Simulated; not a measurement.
Born–Oppenheimer molecular dynamics of C2H (3 atoms, charge 0, multiplicity 2). It starts from a relaxed structure.

The calculation used UKS LDA/def2-SVPD.

| Quantity | Value |
| --- | --- |
| ensemble | NVE (velocity Verlet) |
| time step | 2.5 fs |
| steps asked | 120 |
| starting velocities drawn for | 300 K |
| seed | 275164 |

Frames 2.5 fs apart, positions in Å, forces in eV/Å.

Velocities at 150.0 fs (Å/ps):

```
C -0.36 -0.47 0.17
C 0.73 0.95 -0.21
H -4.33 -5.73 0.44
```

```xyz
3
Properties=species:S:1:pos:R:3:forces:R:3 time_fs=150.0 energy_less_start_eV=0.046 T=30
C 0.634 0.899 0.424 -0.24 -0.32 0.03
C -0.042 -0.054 0.022 0.80 1.14 0.54
H -0.489 -0.734 -0.659 -0.56 -0.81 -0.57
3
Properties=species:S:1:pos:R:3:forces:R:3 time_fs=152.5 energy_less_start_eV=0.037 T=82
C 0.632 0.898 0.424 0.13 0.21 0.25
C -0.038 -0.048 0.022 -0.43 -0.69 -0.92
H -0.516 -0.772 -0.675 0.30 0.48 0.67
3
Properties=species:S:1:pos:R:3:forces:R:3 time_fs=155.0 energy_less_start_eV=0.028 T=138
C 0.632 0.897 0.426 0.14 0.21 0.23
C -0.036 -0.047 0.019 -0.40 -0.63 -0.79
H -0.526 -0.782 -0.651 0.26 0.42 0.56
3
Properties=species:S:1:pos:R:3:forces:R:3 time_fs=157.5 energy_less_start_eV=0.033 T=155
C 0.631 0.897 0.429 -0.22 -0.30 -0.03
C -0.037 -0.048 0.011 0.84 1.20 0.66
H -0.520 -0.767 -0.593 -0.62 -0.90 -0.63
3
Properties=species:S:1:pos:R:3:forces:R:3 time_fs=160.0 energy_less_start_eV=0.008 T=243
C 0.630 0.895 0.432 -0.07 -0.09 0.02
C -0.033 -0.043 0.007 0.05 0.05 -0.14
H -0.551 -0.806 -0.574 0.02 0.04 0.11
3
Properties=species:S:1:pos:R:3:forces:R:3 time_fs=162.5 energy_less_start_eV=0.023 T=206
C 0.629 0.893 0.435 0.12 0.17 0.12
C -0.029 -0.038 0.002 -0.66 -0.96 -0.71
H -0.580 -0.842 -0.547 0.54 0.79 0.59
3
Properties=species:S:1:pos:R:3:forces:R:3 time_fs=165.0 energy_less_start_eV=0.003 T=286
C 0.628 0.892 0.438 -0.12 -0.17 -0.06
C -0.028 -0.038 -0.007 0.29 0.41 0.18
H -0.578 -0.832 -0.485 -0.17 -0.24 -0.12
3
Properties=species:S:1:pos:R:3:forces:R:3 time_fs=167.5 energy_less_start_eV=0.012 T=273
C 0.626 0.891 0.441 -0.12 -0.17 -0.08
C -0.026 -0.036 -0.015 0.64 0.91 0.46
H -0.586 -0.835 -0.431 -0.52 -0.74 -0.38
3
Properties=species:S:1:pos:R:3:forces:R:3 time_fs=170.0 energy_less_start_eV=0.016 T=254
C 0.624 0.888 0.444 0.36 0.51 0.25
C -0.020 -0.029 -0.020 -0.89 -1.25 -0.56
H -0.624 -0.884 -0.399 0.52 0.74 0.31
3
Properties=species:S:1:pos:R:3:forces:R:3 time_fs=172.5 energy_less_start_eV=0.008 T=278
C 0.623 0.888 0.448 0.22 0.31 0.13
C -0.019 -0.029 -0.029 -0.57 -0.79 -0.27
H -0.632 -0.888 -0.349 0.34 0.48 0.14
3
Properties=species:S:1:pos:R:3:forces:R:3 time_fs=175.0 energy_less_start_eV=0.027 T=219
C 0.624 0.889 0.453 -0.24 -0.35 -0.24
C -0.021 -0.033 -0.038 0.98 1.39 0.60
H -0.619 -0.863 -0.290 -0.74 -1.03 -0.37
3
Properties=species:S:1:pos:R:3:forces:R:3 time_fs=177.5 energy_less_start_eV=0.011 T=229
C 0.623 0.889 0.456 -0.06 -0.10 -0.13
C -0.018 -0.029 -0.045 -0.15 -0.19 0.14
H -0.650 -0.900 -0.253 0.22 0.29 -0.01
```

Of the whole run (300 fs, mean temperature of the second half 171 K): The conserved energy wandered by up to 5.8 meV per atom (net 3.2 meV per atom), which is poor conservation. The temperature averaged 0.57 of the 300 K drawn at the start: a run that starts near a minimum puts about half its kinetic energy into the potential. A step of 2.5 fs is long for free X–H stretches (periods near 10 fs) and can bias their spread and the temperature. A run of 0.3 ps of so small a system gives no equilibrium averages.

The run took 75 s on 1 thread of Arm Neoverse N1 (shared host), peak memory 0.09 GiB.
